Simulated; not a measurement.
This script for a ranking of conformers of C₂H₆N₂S, SMILES N=CNCS with the DFT code, driven from Python holds a mistake.

Script `conformers.py`:
```python
import dft as az
from rdkit import Chem
from rdkit.Chem import AllChem

SETTINGS = {
    "basis": "def2-SVP",
    "xc": "r2scan",
}

rd = Chem.AddHs(Chem.MolFromSmiles("N=CNCS"))
ids = list(AllChem.EmbedMultipleConfs(rd, numConfs=20, randomSeed=442, pruneRmsThresh=0.4))
field = [energy for _, energy in AllChem.MMFFOptimizeMoleculeConfs(rd)]
distinct = {round(e, 2): i for i, e in zip(ids, field)}
chosen = sorted(distinct.items())[:3]
found = []
for force_field, index in chosen:
    c2h6n2s = az.Crystal.molecule()
    for atom, xyz in zip(rd.GetAtoms(), rd.GetConformer(index).GetPositions()):
        c2h6n2s = c2h6n2s.atom(atom.GetSymbol(), xyz.round(5).tolist())
    calc = (
        c2h6n2s.calculation()
        .basis(gaussian=SETTINGS["basis"])
        .functional(SETTINGS["xc"])
    )
    found.append(calc.run(threads=1).report()["free_energy_ev"])
print("conformer   MMFF (kcal/mol)   this level (kJ/mol)")
for (force_field, index), e in zip(chosen, found):
    print(f"{index:9d} {force_field - chosen[0][0]:17.2f} {96.485332 * (e - min(found)):17.3f}")
```

```console
$ python conformers.py
Traceback (most recent call last):
  File "conformers.py", line 25, in <module>
    found.append(calc.run(threads=1).report()["free_energy_ev"])
                 ~~~~~~~~~~~~~~~~~~~~~~~~~~^^
TypeError: 'dict' object is not callable
```

What is wrong, and how is it mended?

The fault: report is a dict, not a method. The correction:

```diff
--- before
+++ after
@@ -24,3 +24,3 @@
     )
-    found.append(calc.run(threads=1).report()["free_energy_ev"])
+    found.append(calc.run(threads=1).report["free_energy_ev"])
 print("conformer   MMFF (kcal/mol)   this level (kJ/mol)")
```

With that change:

Output of `python conformers.py`:
```text
conformer   MMFF (kcal/mol)   this level (kJ/mol)
        2              0.00             7.087
        1              1.64             0.000
```

The conformers keep their force-field geometries. Run time: 11 s on 1 thread of Arm Neoverse V1, on a shared host, peak memory 0.28 GiB.

(Lines on the test bed's own set-up are left out of the output.)
